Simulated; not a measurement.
**Bromine, solid Br2 (Cmce) under LDA: how the plane-wave cutoff moves the result**

How high must the plane-wave cutoff be for energy and pressure to settle? The geometry was relaxed under LDA beforehand and stays fixed; 8 values are run, from 150 to 800 eV. Wanted are the values from which on the energy stays within 10 and 1 meV/atom, and the pressure within 0.5 GPa, of the last run. Within the series other settings stay. Spin polarisation is left out.

Method: DFT LDA, plane waves with PAW, scalar-relativistic.

**1. Starting point**

It takes space group Cmce (No. 64, orthorhombic). Conventional cell: a = 6.656 Å, b = 3.903 Å, c = 8.473 Å, α = 90.00°, β = 90.00°, γ = 90.00°. Br (site symmetry m) has 1 Br at 2.40 Å as nearest neighbours.

As a file:

```cif
data_structure
_symmetry_space_group_name_H-M 'P 1'
_symmetry_Int_Tables_number 1
_cell_length_a 3.8582
_cell_length_b 3.8582
_cell_length_c 8.4732
_cell_angle_alpha 90.000
_cell_angle_beta 90.000
_cell_angle_gamma 60.778
_cell_volume 110.08
loop_
_atom_site_label
_atom_site_type_symbol
_atom_site_fract_x
_atom_site_fract_y
_atom_site_fract_z
_atom_site_occupancy
Br1 Br 0.84067 0.15933 0.12092 1
Br2 Br 0.65933 0.34067 0.62092 1
Br3 Br 0.15933 0.84067 0.87908 1
Br4 Br 0.34067 0.65933 0.37908 1
```

**2. The usual settings first**

Input file input.yaml:

```yaml
crystal:
  lattice:
    - [3.3280929616, -1.9517224565, 0.0]
    - [3.3280929616, 1.9517224565, 0.0]
    - [0.0, 0.0, 8.4732333614]
  atoms:
    - { symbol: Br, position: [0.8406697304, 0.1593302696, 0.1209213125] }
    - { symbol: Br, position: [0.6593302696, 0.3406697304, 0.6209213125] }
    - { symbol: Br, position: [0.1593302696, 0.8406697304, 0.8790786875] }
    - { symbol: Br, position: [0.3406697304, 0.6593302696, 0.3790786875] }
hamiltonian:
  xc: lda
  pseudopotentials:
    kind: paw
    paw:
      Br: "pseudopotentials/Br.paw"
basis:
  ecutwfc: 420
  fft_grid_basis: typed
kpoints:
  mp_grid: { grid: [9, 9, 4], shift: [0, 0, 0] }
magnetization:
  spin_polarized: false
scf:
  occupations: { method: fermi_dirac, width: 0.05 }
  lower_state_search: "off"
output:
  stress: true
  write_density: true
  write_potential: true
  elf: true
  volumetric_format: npy
```

Launch:

```console
dft run input.yaml --threads 2 --pin off --max-ram 5120MiB --backend cpu --events-out ev --progress --plain --runs-dir out
```

Log, cut to the lines that bear on the results:

```text
Warning: <dir> the record states the generating functional pbe (its physics header spells it `PBE`), which answers neither for hamiltonian.xc's functional nor for the lda family's — results may be inconsistent (PPs are generated against a specific XC)
Warning: RAYON_NUM_THREADS=2 ignored (pool sized by the plan → 2); use --threads N
[...]
Pseudopotentials: kind: paw
Pseudopotential: Br, paw, valence charge 7, recommended cutoff 420 eV (normal), <dir>
Functional definition: SPW92
[...]
Crystal: 4 atoms, lattice volume = 110.076 Å³
Basis set: ecut = 420 eV, 2157 PW (Γ)
Bands: 18, of which v1, the nominal top of the filled ones, is band 14 counted from 1 (13 counted from 0)
Symmetry: 8 space group operations
Space group: Cmce (ITA 64), of the structure as read, at distance tolerance 4.8e-5 Å
k-points: 75 of 324
[...]
SCF iter   1: F=—  HF=-10775.370746 eV  |F-HF|=—  |Δ(HF+E_count)|=         —  Δρ=4.73e-3  dr2=1.24e-2  ethr=1.77e-3  ⟨swp⟩=6.4  Hψ=7859  notcnv=0
[...]
SCF iter   6: F=-10775.369184 eV  HF=-10775.369184 eV  |F-HF|=1.24e-10  |Δ(HF+E_count)|=   6.05e-8  Δρ=3.26e-6  dr2=1.53e-8  ethr=3.57e-10  ⟨swp⟩=12.0  Hψ=11644  notcnv=0
[...]
SCF converged after 6 iterations
Free energy (F): -10775.369184 eV
[...]
E sigma→0 (E₀):  -10775.369183 eV
Entropy (-TS):   -0.000002 eV (-0.001 meV/atom)
Fermi energy:    4.106795 eV
[...]
--- Stress (GPa, compression-positive) ---
        0.019656       0.000000       0.000000
        0.000000       0.032009       0.000000
        0.000000       0.000000      -0.172918
  P = ⅓ Tr σ = -0.0404 GPa (-0.404 kbar)
--- Band table (eV; the first three rows and the last of 75) ---
  k-point 0: bands = ["-12.8860", "-11.9785", "-10.8053", "-9.1273", "-2.0831", "-0.0389", "1.4381", "1.6021", "1.7663", "1.8966", "2.2676", "2.7713", "3.0886", "3.6335", "4.8240", "5.9269", "9.2878", "9.7770"]
[...]
```

Run time: 4.2 s. Hardware: 2 threads of Arm Neoverse V2, shared host; peak memory 0.4 GiB.

**3. Cutoff 150 eV**

The run at 150 eV.

Edit input.yaml of step 2 so:

```diff
@@ -17,3 +17,3 @@
 basis:
-  ecutwfc: 420
+  ecutwfc: 150
   fft_grid_basis: typed
@@ -28,5 +28 @@
   stress: true
-  write_density: true
-  write_potential: true
-  elf: true
-  volumetric_format: npy
```

Launch:

```console
dft run input.yaml --threads 2 --pin off --max-ram 5120MiB --backend cpu --events-out ev --progress --plain --runs-dir out
```

Log, cut to the lines that bear on the results:

```text
Warning: basis.ecutwfc = 150 eV is below the records' recommended 420 eV, and the density's cutoff is lower with it unless basis.ecutrho_ratio is high enough to keep the records' density cutoff: compare with a run at a higher cutoff
Warning: <dir> the record states the generating functional pbe (its physics header spells it `PBE`), which answers neither for hamiltonian.xc's functional nor for the lda family's — results may be inconsistent (PPs are generated against a specific XC)
Warning: RAYON_NUM_THREADS=2 ignored (pool sized by the plan → 2); use --threads N
[...]
Pseudopotentials: kind: paw
Pseudopotential: Br, paw, valence charge 7, recommended cutoff 420 eV (normal), <dir>
Functional definition: SPW92
[...]
Crystal: 4 atoms, lattice volume = 110.076 Å³
Basis set: ecut = 150 eV, 461 PW (Γ)
Bands: 18, of which v1, the nominal top of the filled ones, is band 14 counted from 1 (13 counted from 0)
Symmetry: 8 space group operations
Space group: Cmce (ITA 64), of the structure as read, at distance tolerance 4.8e-5 Å
k-points: 75 of 324
[...]
SCF iter   1: F=—  HF=-10761.338693 eV  |F-HF|=—  |Δ(HF+E_count)|=         —  Δρ=2.25e-2  dr2=2.97e-1  ethr=1.77e-3  ⟨swp⟩=6.5  Hψ=7119  notcnv=0
[...]
SCF iter   6: F=-10761.244438 eV  HF=-10761.244438 eV  |F-HF|=6.38e-10  |Δ(HF+E_count)|=   1.04e-7  Δρ=2.77e-6  dr2=1.39e-8  ethr=3.57e-10  ⟨swp⟩=4.0  Hψ=4557  notcnv=0
[...]
SCF converged after 6 iterations
Free energy (F): -10761.244438 eV
[...]
E sigma→0 (E₀):  -10761.244438 eV
Entropy (-TS):   -0.000001 eV (-0.000 meV/atom)
Fermi energy:    4.074850 eV
[...]
--- Stress (GPa, compression-positive) ---
       -0.285960       0.000000       0.000000
        0.000000      -0.401686       0.000000
        0.000000       0.000000      -0.680987
  P = ⅓ Tr σ = -0.4562 GPa (-4.562 kbar)
```

Run time: 0.76 s. Hardware: 2 threads of Arm Neoverse V2, shared host; peak memory 0.28 GiB.

**4. Cutoff 200 eV**

The run at 200 eV.

Edit input.yaml of step 3 so:

```diff
@@ -17,3 +17,3 @@
 basis:
-  ecutwfc: 150
+  ecutwfc: 200
   fft_grid_basis: typed
```

Launch:

```console
dft run input.yaml --threads 2 --pin off --max-ram 5120MiB --backend cpu --events-out ev --progress --plain --runs-dir out
```

Log, cut to the lines that bear on the results:

```text
Warning: basis.ecutwfc = 200 eV is below the records' recommended 420 eV, and the density's cutoff is lower with it unless basis.ecutrho_ratio is high enough to keep the records' density cutoff: compare with a run at a higher cutoff
Warning: <dir> the record states the generating functional pbe (its physics header spells it `PBE`), which answers neither for hamiltonian.xc's functional nor for the lda family's — results may be inconsistent (PPs are generated against a specific XC)
Warning: RAYON_NUM_THREADS=2 ignored (pool sized by the plan → 2); use --threads N
[...]
Pseudopotentials: kind: paw
Pseudopotential: Br, paw, valence charge 7, recommended cutoff 420 eV (normal), <dir>
Functional definition: SPW92
[...]
Crystal: 4 atoms, lattice volume = 110.076 Å³
Basis set: ecut = 200 eV, 733 PW (Γ)
Bands: 18, of which v1, the nominal top of the filled ones, is band 14 counted from 1 (13 counted from 0)
Symmetry: 8 space group operations
Space group: Cmce (ITA 64), of the structure as read, at distance tolerance 4.8e-5 Å
k-points: 75 of 324
[...]
SCF iter   1: F=—  HF=-10771.330862 eV  |F-HF|=—  |Δ(HF+E_count)|=         —  Δρ=7.63e-3  dr2=2.61e-2  ethr=1.77e-3  ⟨swp⟩=6.2  Hψ=7525  notcnv=0
[...]
SCF iter   6: F=-10771.332565 eV  HF=-10771.332565 eV  |F-HF|=1.88e-9  |Δ(HF+E_count)|=   4.30e-8  Δρ=2.04e-6  dr2=6.83e-9  ethr=3.57e-10  ⟨swp⟩=4.1  Hψ=4797  notcnv=0
[...]
SCF converged after 6 iterations
Free energy (F): -10771.332565 eV
[...]
E sigma→0 (E₀):  -10771.332564 eV
Entropy (-TS):   -0.000002 eV (-0.000 meV/atom)
Fermi energy:    4.082809 eV
[...]
--- Stress (GPa, compression-positive) ---
        0.044879       0.000000       0.000000
        0.000000       0.035642       0.000000
        0.000000       0.000000      -0.123795
  P = ⅓ Tr σ = -0.0144 GPa (-0.144 kbar)
```

Wall time 1.1 s (2 threads of Arm Neoverse V2, shared host); peak memory 0.3 GiB.

**5. Cutoff 250 eV**

The run at 250 eV.

Edit input.yaml of step 4 so:

```diff
@@ -17,3 +17,3 @@
 basis:
-  ecutwfc: 200
+  ecutwfc: 250
   fft_grid_basis: typed
```

Launch:

```console
dft run input.yaml --threads 2 --pin off --max-ram 5120MiB --backend cpu --events-out ev --progress --plain --runs-dir out
```

Log, cut to the lines that bear on the results:

```text
Warning: basis.ecutwfc = 250 eV is below the records' recommended 420 eV, and the density's cutoff is lower with it unless basis.ecutrho_ratio is high enough to keep the records' density cutoff: compare with a run at a higher cutoff
Warning: <dir> the record states the generating functional pbe (its physics header spells it `PBE`), which answers neither for hamiltonian.xc's functional nor for the lda family's — results may be inconsistent (PPs are generated against a specific XC)
Warning: RAYON_NUM_THREADS=2 ignored (pool sized by the plan → 2); use --threads N
[...]
Pseudopotentials: kind: paw
Pseudopotential: Br, paw, valence charge 7, recommended cutoff 420 eV (normal), <dir>
Functional definition: SPW92
[...]
Crystal: 4 atoms, lattice volume = 110.076 Å³
Basis set: ecut = 250 eV, 957 PW (Γ)
Bands: 18, of which v1, the nominal top of the filled ones, is band 14 counted from 1 (13 counted from 0)
Symmetry: 8 space group operations
Space group: Cmce (ITA 64), of the structure as read, at distance tolerance 4.8e-5 Å
k-points: 75 of 324
[...]
SCF iter   1: F=—  HF=-10774.524904 eV  |F-HF|=—  |Δ(HF+E_count)|=         —  Δρ=3.92e-3  dr2=8.47e-3  ethr=1.77e-3  ⟨swp⟩=6.5  Hψ=7522  notcnv=0
[...]
SCF iter   6: F=-10774.527042 eV  HF=-10774.527042 eV  |F-HF|=3.20e-9  |Δ(HF+E_count)|=   9.99e-8  Δρ=6.49e-6  dr2=5.40e-8  ethr=3.57e-10  ⟨swp⟩=3.7  Hψ=6197  notcnv=0
[...]
SCF converged after 6 iterations
Free energy (F): -10774.527042 eV
[...]
E sigma→0 (E₀):  -10774.527041 eV
Entropy (-TS):   -0.000002 eV (-0.000 meV/atom)
Fermi energy:    4.099708 eV
[...]
--- Stress (GPa, compression-positive) ---
       -0.022576       0.000000       0.000000
        0.000000       0.046081       0.000000
        0.000000       0.000000      -0.173244
  P = ⅓ Tr σ = -0.0499 GPa (-0.499 kbar)
```

Wall time 1.5 s (2 threads of Arm Neoverse V2, shared host); peak memory 0.32 GiB.

(Continued in part 2 of 2.)
